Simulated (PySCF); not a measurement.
# C5H7F: spin-spin couplings at several levels of theory, part 4 of 4

PySCF 2.14.0. Atoms count from 0. Earlier steps stand in the parts before.

### Step 11. Indirect couplings: B3LYP/pcJ-0

Job settings and geometry (Å):

```
{"job": {"kind": "j", "xc": "B3LYP", "basis": "pcJ-0"}, "charge": 0, "multiplicity": 1}
F      0.924373    -2.183676    -0.315221
C      0.681361    -0.969529     0.296185
C      1.251332     0.183299    -0.475675
C      0.366420     1.177495    -0.587267
C     -0.943661     0.844805     0.069014
C     -0.817495    -0.661014     0.349526
H      1.137885    -1.034809     1.302605
H      2.281685     0.190648    -0.837801
H      0.564220     2.140956    -1.064435
H     -1.812484     1.097180    -0.560757
H     -1.064816     1.425492     1.001460
H     -1.294740    -0.979701     1.286535
H     -1.273566    -1.236499    -0.471118
```

Level: B3LYP/pcJ-0 indirect spin-spin coupling, non-relativistic, gas phase.

Log:

```text
coarse grid: 10856 points
cycle   1  E = -294.0331459950  dE =  4.020e-01  |g| = 5.600e-01  |ddm| = 3.465e+00
cycle   2  E = -294.0135531765  dE =  1.959e-02  |g| = 6.960e-01  |ddm| = 1.065e+00
cycle   3  E = -294.0934846296  dE = -7.993e-02  |g| = 5.541e-02  |ddm| = 5.348e-01
cycle   4  E = -294.0939369721  dE = -4.523e-04  |g| = 3.486e-02  |ddm| = 9.014e-02
cycle   5  E = -294.0942121940  dE = -2.752e-04  |g| = 5.552e-03  |ddm| = 3.834e-02
cycle   6  E = -294.0942187284  dE = -6.534e-06  |g| = 2.119e-03  |ddm| = 6.739e-03
final grid: 105248 points
cycle   7  E = -294.0498255750  dE = -7.672e-05  |g| = 6.205e-03  |ddm| = 1.281e-02
cycle   8  E = -294.0498126818  dE =  1.289e-05  |g| = 8.766e-03  |ddm| = 1.300e-02
cycle   9  E = -294.0498318151  dE = -1.913e-05  |g| = 1.568e-03  |ddm| = 9.335e-03
cycle  10  E = -294.0498323653  dE = -5.502e-07  |g| = 6.001e-04  |ddm| = 1.869e-03
cycle  11  E = -294.0498324528  dE = -8.754e-08  |g| = 9.337e-05  |ddm| = 6.284e-04
cycle  12  E = -294.0498324542  dE = -1.334e-09  |g| = 6.652e-06  |ddm| = 7.398e-05
cycle  13  E = -294.0498324542  dE = -1.160e-11  |g| = 3.069e-06  |ddm| = 8.929e-06
converged SCF energy = -294.0498324542

Indirect spin-spin couplings (Hz)
  i      j    bonds     total        FC       PSO       DSO        SD
  0 F    1 C    1   -326.293  -367.122    20.542     1.000    19.286
  0 F    2 C    2      9.506    10.877    -2.666     0.023     1.272
  0 F    3 C    3      2.302     3.092     0.086    -0.288    -0.588
  0 F    4 C    3     -1.948    -0.810    -0.943    -0.273     0.077
  0 F    5 C    2      8.634     8.313    -1.118     0.006     1.433
  0 F    6 H    2     45.880    40.900     9.160    -0.658    -3.523
  0 F    7 H    3      2.264     0.414     1.895    -0.287     0.242
  0 F    8 H    4     -1.772    -2.553     1.634    -1.388     0.534
  0 F    9 H    4      2.140     2.008     1.395    -1.102    -0.161
  0 F   10 H    4     10.813    10.779     1.529    -1.395    -0.101
  0 F   11 H    3      1.812     0.576     2.237    -0.868    -0.134
  0 F   12 H    3     23.816    22.962     0.953     0.691    -0.790
  1 C    2 C    1     36.474    37.845    -1.670     0.299         -
  1 C    3 C    2      5.349     5.570    -0.255     0.034         -
  1 C    4 C    2      3.547     3.731    -0.236     0.052         -
  1 C    5 C    1     28.191    28.845    -0.944     0.290         -
  1 C    6 H    1    134.138   133.030    -0.249     1.357         -
  1 C    7 H    2      3.520     3.736    -0.069    -0.147         -
  1 C    8 H    3     11.472    11.702     0.199    -0.429         -
  1 C    9 H    3      4.690     4.850     0.171    -0.331         -
  1 C   10 H    3     -0.925    -0.839     0.007    -0.092         -
  1 C   11 H    2     -1.509    -1.309    -0.210     0.011         -
  1 C   12 H    2     -7.049    -7.120    -0.050     0.121         -
  2 C    3 C    1     56.203    66.334   -10.356     0.226         -
  2 C    4 C    2      0.794     1.111    -0.318     0.001         -
  2 C    5 C    2      3.523     3.681    -0.192     0.034         -
  2 C    6 H    2     -3.062    -2.979    -0.072    -0.011         -
  2 C    7 H    1    159.455   158.261     0.208     0.986         -
  2 C    8 H    2      0.530     2.391    -1.433    -0.428         -
  2 C    9 H    3      6.280     6.650     0.047    -0.417         -
  2 C   10 H    3      5.864     6.251    -0.098    -0.289         -
  2 C   11 H    3      6.772     7.086     0.108    -0.422         -
  2 C   12 H    3     -0.243    -0.059    -0.047    -0.137         -
  3 C    4 C    1     30.378    31.655    -1.504     0.228         -
  3 C    5 C    2      0.672     0.800    -0.159     0.031         -
  3 C    6 H    3      5.262     5.633    -0.099    -0.271         -
  3 C    7 H    2      1.054     2.906    -1.402    -0.450         -
  3 C    8 H    1    154.938   153.899     0.138     0.901         -
  3 C    9 H    2     -5.877    -5.703    -0.050    -0.124         -
  3 C   10 H    2     -7.746    -7.719     0.055    -0.082         -
  3 C   11 H    3      5.919     6.227     0.114    -0.421         -
  3 C   12 H    3      0.534     0.705    -0.025    -0.146         -
  4 C    5 C    1     26.252    26.174    -0.153     0.231         -
  4 C    6 H    3     -0.474    -0.354     0.054    -0.174         -
  4 C    7 H    3     10.993    11.246     0.248    -0.502         -
  4 C    8 H    2      5.692     5.977     0.008    -0.293         -
  4 C    9 H    1    120.363   118.592     0.847     0.924         -
  4 C   10 H    1    117.074   115.213     0.913     0.948         -
  4 C   11 H    2     -1.193    -1.134     0.077    -0.137         -
  4 C   12 H    2     -4.614    -4.591     0.031    -0.054         -
  5 C    6 H    2      1.341     1.497    -0.104    -0.052         -
  5 C    7 H    3      5.469     5.670     0.269    -0.470         -
  5 C    8 H    3      5.389     5.553     0.293    -0.457         -
  5 C    9 H    2     -3.115    -3.087     0.090    -0.117         -
  5 C   10 H    2     -1.838    -1.785     0.037    -0.090         -
  5 C   11 H    1    120.856   119.058     0.810     0.989         -
  5 C   12 H    1    115.678   113.895     0.715     1.068         -
  6 H    7 H    3      1.781     2.131     0.464    -0.813         -
  6 H    8 H    4     -3.064    -2.372     0.962    -1.654         -
  6 H    9 H    4      2.867     3.510     1.207    -1.850         -
  6 H   10 H    4      3.773     3.938    -0.000    -0.165         -
  6 H   11 H    3      8.055     8.057    -0.404     0.401         -
  6 H   12 H    3      7.292     8.142     1.494    -2.345         -
  7 H    8 H    3      5.804     6.590     0.034    -0.821         -
  7 H    9 H    4     -3.060    -2.315     1.096    -1.840         -
  7 H   10 H    4     -4.179    -3.456     0.985    -1.708         -
  7 H   11 H    4     -0.597     0.144     1.228    -1.969         -
  7 H   12 H    4     -0.645    -0.008     0.946    -1.583         -
  8 H    9 H    3      3.173     3.521     0.289    -0.636         -
  8 H   10 H    3      2.205     2.670     0.539    -1.003         -
  8 H   11 H    4     -0.531     0.152     1.222    -1.904         -
  8 H   12 H    4     -0.815    -0.245     0.930    -1.499         -
  9 H   10 H    2    -18.745   -18.170     1.230    -1.806         -
  9 H   11 H    3      0.336     0.907     0.782    -1.354         -
  9 H   12 H    3     10.317    10.370    -0.454     0.402         -
 10 H   11 H    3      8.401     8.520    -0.337     0.219         -
 10 H   12 H    3      8.875     9.671     1.519    -2.315         -
 11 H   12 H    2    -13.853   -13.318     1.172    -1.708         -
```

Wall time 10 s (1 thread of Arm Neoverse V2, shared host); peak memory 0.56 GiB.

Key values: J(F0,C1) -326.3 Hz, J(C2,H7) 159.5 Hz, J(C3,H8) 154.9 Hz.

### Step 12. J couplings: B3LYP/def2-TZVP

The job, as its differences from that of step 11:

```diff
@@ -1,2 +1,2 @@
-{"job": {"kind": "j", "xc": "B3LYP", "basis": "pcJ-0"}, "charge": 0, "multiplicity": 1}
+{"job": {"kind": "j", "xc": "B3LYP", "basis": "def2-TZVP"}, "charge": 0, "multiplicity": 1}
 F      0.924373    -2.183676    -0.315221
```

Level: B3LYP/def2-TZVP indirect spin-spin coupling, non-relativistic, gas phase.

Log:

```text
coarse grid: 10856 points
cycle   1  E = -294.6221065262  dE =  6.852e-01  |g| = 5.837e-01  |ddm| = 2.777e+00
cycle   2  E = -294.5717034557  dE =  5.040e-02  |g| = 8.282e-01  |ddm| = 2.156e+00
cycle   3  E = -294.6871494978  dE = -1.154e-01  |g| = 7.802e-02  |ddm| = 1.506e+00
cycle   4  E = -294.6878543449  dE = -7.048e-04  |g| = 4.447e-02  |ddm| = 9.912e-02
cycle   5  E = -294.6882678074  dE = -4.135e-04  |g| = 6.425e-03  |ddm| = 4.455e-02
cycle   6  E = -294.6882746406  dE = -6.833e-06  |g| = 2.841e-03  |ddm| = 9.004e-03
final grid: 105248 points
cycle   7  E = -294.6843580760  dE = -6.427e-05  |g| = 8.177e-03  |ddm| = 8.395e-02
cycle   8  E = -294.6843293180  dE =  2.876e-05  |g| = 1.388e-02  |ddm| = 1.769e-02
cycle   9  E = -294.6843731588  dE = -4.384e-05  |g| = 1.340e-03  |ddm| = 9.962e-03
cycle  10  E = -294.6843735482  dE = -3.894e-07  |g| = 4.789e-04  |ddm| = 1.624e-03
cycle  11  E = -294.6843736012  dE = -5.295e-08  |g| = 1.497e-04  |ddm| = 5.470e-04
cycle  12  E = -294.6843736048  dE = -3.617e-09  |g| = 4.173e-05  |ddm| = 2.853e-04
cycle  13  E = -294.6843736051  dE = -2.866e-10  |g| = 5.208e-06  |ddm| = 4.762e-05
converged SCF energy = -294.6843736051

Indirect spin-spin couplings (Hz)
  i      j    bonds     total        FC       PSO       DSO        SD
  0 F    1 C    1   -269.803  -314.038    23.471     0.874    19.890
  0 F    2 C    2     18.823    21.048    -3.065    -0.007     0.847
  0 F    3 C    3      8.087     8.948     0.140    -0.310    -0.690
  0 F    4 C    3      2.326     3.790    -1.192    -0.291     0.019
  0 F    5 C    2     15.595    16.200    -1.577    -0.026     0.998
  0 F    6 H    2     61.582    57.858     8.281    -0.901    -3.656
  0 F    7 H    3      2.811     2.300     0.736    -0.365     0.140
  0 F    8 H    4     -2.831    -2.922     1.016    -1.441     0.516
  0 F    9 H    4      1.893     2.486     0.714    -1.149    -0.157
  0 F   10 H    4     15.608    16.717     0.430    -1.454    -0.085
  0 F   11 H    3      0.551     0.530     1.135    -0.955    -0.159
  0 F   12 H    3     32.497    32.960    -0.180     0.628    -0.910
  1 C    2 C    1     47.237    48.741    -1.792     0.288         -
  1 C    3 C    2     10.685    10.861    -0.204     0.028         -
  1 C    4 C    2      6.827     6.985    -0.207     0.048         -
  1 C    5 C    1     37.031    37.867    -1.117     0.281         -
  1 C    6 H    1    148.972   147.876    -0.169     1.265         -
  1 C    7 H    2      4.789     4.998    -0.039    -0.169         -
  1 C    8 H    3     11.513    11.650     0.307    -0.444         -
  1 C    9 H    3      4.950     5.042     0.251    -0.344         -
  1 C   10 H    3     -0.904    -0.897     0.095    -0.103         -
  1 C   11 H    2     -0.896    -0.713    -0.175    -0.009         -
  1 C   12 H    2     -7.659    -7.679    -0.084     0.104         -
  2 C    3 C    1     73.436    82.548    -9.312     0.200         -
  2 C    4 C    2      4.119     4.422    -0.297    -0.005         -
  2 C    5 C    2      6.237     6.376    -0.169     0.029         -
  2 C    6 H    2     -2.095    -1.999    -0.063    -0.032         -
  2 C    7 H    1    167.108   165.991     0.212     0.905         -
  2 C    8 H    2      3.872     5.486    -1.150    -0.464         -
  2 C    9 H    3      5.812     6.046     0.201    -0.435         -
  2 C   10 H    3      4.813     5.059     0.060    -0.305         -
  2 C   11 H    3      6.815     7.037     0.215    -0.437         -
  2 C   12 H    3     -0.244    -0.126     0.030    -0.149         -
  3 C    4 C    1     37.530    38.867    -1.555     0.218         -
  3 C    5 C    2      2.368     2.473    -0.132     0.027         -
  3 C    6 H    3      4.323     4.565     0.046    -0.289         -
  3 C    7 H    2      4.431     6.024    -1.105    -0.487         -
  3 C    8 H    1    163.129   162.130     0.183     0.817         -
  3 C    9 H    2     -4.834    -4.671    -0.022    -0.141         -
  3 C   10 H    2     -6.813    -6.825     0.112    -0.100         -
  3 C   11 H    3      6.100     6.320     0.216    -0.435         -
  3 C   12 H    3      0.467     0.575     0.049    -0.157         -
  4 C    5 C    1     33.073    33.118    -0.268     0.223         -
  4 C    6 H    3     -0.582    -0.508     0.111    -0.185         -
  4 C    7 H    3     10.860    11.028     0.348    -0.516         -
  4 C    8 H    2      7.512     7.737     0.091    -0.316         -
  4 C    9 H    1    130.867   128.896     1.130     0.841         -
  4 C   10 H    1    127.696   125.629     1.203     0.864         -
  4 C   11 H    2     -0.352    -0.339     0.142    -0.155         -
  4 C   12 H    2     -4.337    -4.346     0.081    -0.072         -
  5 C    6 H    2      2.013     2.173    -0.087    -0.074         -
  5 C    7 H    3      5.637     5.774     0.347    -0.484         -
  5 C    8 H    3      5.787     5.899     0.358    -0.470         -
  5 C    9 H    2     -2.598    -2.605     0.142    -0.135         -
  5 C   10 H    2     -1.096    -1.069     0.080    -0.107         -
  5 C   11 H    1    132.528   130.567     1.057     0.904         -
  5 C   12 H    1    125.548   123.567     0.999     0.982         -
  6 H    7 H    3      1.866     1.989     0.759    -0.881         -
  6 H    8 H    4     -2.252    -1.853     1.300    -1.699         -
  6 H    9 H    4      2.625     3.007     1.515    -1.897         -
  6 H   10 H    4      3.301     3.349     0.139    -0.187         -
  6 H   11 H    3      6.912     6.811    -0.250     0.351         -
  6 H   12 H    3      6.283     6.822     1.891    -2.429         -
  7 H    8 H    3      4.954     5.308     0.528    -0.882         -
  7 H    9 H    4     -2.367    -1.941     1.456    -1.882         -
  7 H   10 H    4     -3.303    -2.893     1.339    -1.750         -
  7 H   11 H    4     -0.218     0.222     1.574    -2.013         -
  7 H   12 H    4     -0.238     0.110     1.274    -1.622         -
  8 H    9 H    3      2.890     2.980     0.607    -0.697         -
  8 H   10 H    3      2.123     2.288     0.904    -1.069         -
  8 H   12 H    4     -0.463    -0.121     1.196    -1.539         -
  9 H   10 H    2    -16.165   -16.142     1.980    -2.004         -
  9 H   11 H    3      0.371     0.651     1.138    -1.418         -
  9 H   12 H    3      8.964     8.843    -0.237     0.358         -
 10 H   11 H    3      7.218     7.131    -0.088     0.174         -
 10 H   12 H    3      7.869     8.388     1.874    -2.393         -
 11 H   12 H    2    -12.008   -11.977     1.863    -1.895         -
```

Run time: 40 s. Hardware: 1 thread of Arm Neoverse V2, shared host; peak memory 0.91 GiB.

The basis is not made for couplings: without tight functions at the nuclei these values are rough.

This run: J(F0,C1) -269.8 Hz, J(C2,H7) 167.1 Hz, J(C3,H8) 163.1 Hz.

### Step 13. Comparing the runs: spin-spin couplings

Couplings (Hz), with basis size and wall time:

```csv
run,F0–C1,C2–H7,C3–H8,C1–H6,C5–H11,C4–H9,C4–H10,functions,time
LDA/pcJ-1,-249.9,137.6,134.1,119.2,107.9,105.9,103.3,232,19 s
PBE/pcJ-1,-261.2,161.3,157.5,142.8,128.7,127.0,123.8,232,29 s
KT2/pcJ-1,-258.3,172.6,168.3,152.2,136.1,134.2,130.7,232,29 s
PBE0/pcJ-1,-229.9,166.9,163.5,149.0,133.0,131.8,128.4,232,40 s
B97-2/pcJ-1,-224.3,159.9,156.7,141.9,126.8,125.5,121.9,232,39 s
CAM-B3LYP/pcJ-1,-219.7,173.5,169.6,154.4,137.8,136.8,133.0,232,55 s
BHandHLYP/pcJ-1,-194.8,189.2,185.5,169.6,150.6,150.3,146.4,232,44 s
B3LYP/pcJ-0,-326.3,159.5,154.9,134.1,120.9,120.4,117.1,99,10 s
B3LYP/def2-TZVP,-269.8,167.1,163.1,149.0,132.5,130.9,127.7,228,40 s
```

### Step 14. Summary of results

This closing draws on all 4 parts.

| quantity | value |
| --- | --- |
| point group | C1 |
| rotational constants (main isotopes) | 6.98, 3.26, 2.42 GHz |
| largest coupling of the table (LDA/pcJ-1) | ¹J(F,C) F0–C1, -249.9 Hz |
| range of J(F0,C1), mean over like pairs | -326.3 to -194.8 Hz |
| property runs in this session | 10, of which 0 failed and 1 gave unsound results |

What this shows: Single values in the summary come from the first run of each kind that ended normally (LDA/pcJ-1), which need not be the best level. Over 5 steps the energy fell by 0.175 eV; of the close pairs, C2–C3 changed most, 1.284 to 1.336 Å. In the run at LDA/pcJ-1, the largest coupling of the table is F0–C1, -249.9 Hz, of which the Fermi-contact term gives -297.0 Hz. Couplings across rotatable bonds belong to this one conformer; where others are populated, the observed values are averages. The coupling F0–C1, as a mean over pairs of its kind, runs from -326.3 Hz (B3LYP/pcJ-0) to -194.8 Hz (BHandHLYP/pcJ-1). Couplings from bases without tight functions are rough.
